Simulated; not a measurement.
**Which is lower?**

Two relaxed structures of C3H5S (charge +1), closed shell (PBE0-D4/def2-TZVP; forces vanish, vibrations not checked).

A:

```
atom    x (Å)    y (Å)    z (Å)
  S1   0.1527   0.3214   1.6084
  C2  -0.1909   0.2577  -1.0221
  C3   0.6608  -0.3538  -0.0418
  C4  -0.9157   0.7754  -1.8236
  H5  -1.5503   1.2294  -2.5538
  H6   0.5761  -1.4409  -0.0017
  H7   1.7099  -0.0609  -0.1409
  H8  -1.0749  -0.2416   1.6711
  H9   0.7197  -0.5900   2.4355
```

B:

S1  (-0.734, 0.899, -1.826)
C2  (-0.149, 0.189, -0.503)
C3  (0.752, -0.828, -0.012)
C4  (-0.071, 0.031, 0.931)
H5  (-1.564, 1.785, -1.220)
H6  (0.464, -1.865, -0.174)
H7  (1.818, -0.635, -0.111)
H8  (-0.936, -0.403, 1.427)
H9  (0.419, 0.827, 1.488)
(Å)

Basis: def2-TZVPP; cores frozen in the correlated methods. B3LYP uses VWN-RPA correlation.

Which structure is lower at CCSD(T), and by how much? (Judge from chemistry; the value comes from the calculation.)

Computed: B, by 50.1 kJ/mol (electronic energy, against the other). By their contacts, A is C₃H₅S ([CH][C][CH2][SH2]), total charge +1 and B is C₃H₅S ([SH][C]1[CH2][CH2]1), total charge +1.

All methods give the same order:

```
   method  E(B) − E(A) (kJ/mol)
   PBE-D4                 -80.3
r2SCAN-D4                 -79.7
  PBE0-D4                 -82.1
 B3LYP-D4                 -60.9
  wB97M-V                 -66.3
       HF                 -51.9
      MP2                 -42.7
     CCSD                 -50.1
  CCSD(T)                 -50.1
```

The T1 diagnostic stays at or below 0.018.

Labels in which every atom is bracketed show which atoms are joined, not bond orders.

For scale, one of the runs: CCSD(T)/def2-TZVPP, 205 basis functions, launched by `dft run in.yaml --threads 2 --pin off --events-out ev --progress --plain --max-ram 4352MiB`. The run took 22 s on 2 CPU threads of an Intel Xeon 6975P-C (shared host), with 2.8 GiB of host memory at its peak.
